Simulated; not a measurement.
in.yaml

```yaml
crystal:
  periodic: [false, false, false]
  atoms:
    - {symbol: Si, position_ang: [0.008476, -0.070952, -0.000503]}
    - {symbol: H, position_ang: [-0.156398, 1.004726, -1.078921]}
    - {symbol: H, position_ang: [-0.079778, 0.972302, 1.092923]}
basis:
  gaussian: {orbitals: cc-pVDZ}
correlation: {method: fic_mrcisd_q_relaxed, electrons: all, active_space: {window: {electrons: 6, orbitals: 3}, states: [{multiplicity: 1, weights: [1, 0.5]}], root: 1}}
```

```sh
$ dft run in.yaml --threads 1 --pin off --events-out ev --progress --plain --max-ram 2393MiB
```

Output:

```
516 factors; integrals over basis functions are off by at most 2.0e-7 eV
mean field evaluation 1: about -7891.5016 eV, gradient 7.0e0 eV
mean field evaluation 2: about -7891.5029 eV, gradient 7.0e0 eV
mean field evaluation 4: about -7891.7981 eV, gradient 3.6e-1 eV
mean field evaluation 8: about -7891.7990 eV, gradient 1.4e-4 eV
mean field -7891.79899631 eV, -290.0182638609 hartree, gradient 9.5e-7 eV, S^2 0.000000; 0 other end points of the search recorded, 0 dependent functions left out; unrestricted orbitals would lower it
reference -7891.79899631 eV, -290.0182638609 hartree; 8, 8 occupied and 20, 20 virtual orbitals, 516 factors
Error: 2 states are sought, and the space of determinants holds 1 states of this symmetry and spin
```

The run gave no result to rely on (stopped by an error).

Ran on 1 thread of Arm Neoverse V1, shared host: 0.18 s wall, 0.14 GiB peak host memory.
